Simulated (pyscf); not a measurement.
H₂Al–AsH₂ (SMILES [AlH2][AsH2]) + H₂O (SMILES O) → HO–AlH–AsH₂ (SMILES [OH][AlH][AsH2]) + H₂ (SMILES [H][H]), a four-centre exchange (singlet surface; Al–H, H–O broken, Al–O, H–H formed). Optimised with ωB97X-D3(BJ)/def2-SVP in PySCF. Energies in kcal/mol from the separated reactants.

Small-basis levels: PySCF, no dispersion term, spherical d functions. 

Task: In single points HF/STO-3G puts the saddle at 13.1 kcal/mol and the reaction energy at -22.7 kcal/mol. Should these be trusted to within a few kcal/mol? Compare with ωB97M-D3(BJ)/def2-TZVP.

Result: ωB97M-D3(BJ)/def2-TZVP gives ΔE‡ = -5.1 kcal/mol and ΔE = -29.5 kcal/mol. HF/STO-3G lies 18.1 kcal/mol over it in the barrier and 6.8 kcal/mol over it in the reaction energy, so on this step it does not hold to within 3.0 kcal/mol. ωB97M-D3(BJ)/def2-TZVP has limits of its own. On the reactant side the descent ends in an adduct with a Al–O contact, 22.1 kcal/mol under the separated species and 16.3 kcal/mol under the saddle at ωB97X-D3(BJ)/def2-TZVP. At ωB97M-D3(BJ) the saddle lies under the separated reactants, which points to a path from their complex (located at ωB97X-D3(BJ) alone). What is counted as formed (Al–O) is already present as a longer contact in the reactant adduct; forming that adduct is a step of its own. At the saddle there is also a short Al–H contact that neither side keeps. This is the saddle that the search found; another between the same sides may lie lower. In the def2 sets elements up to Kr have no core potential.
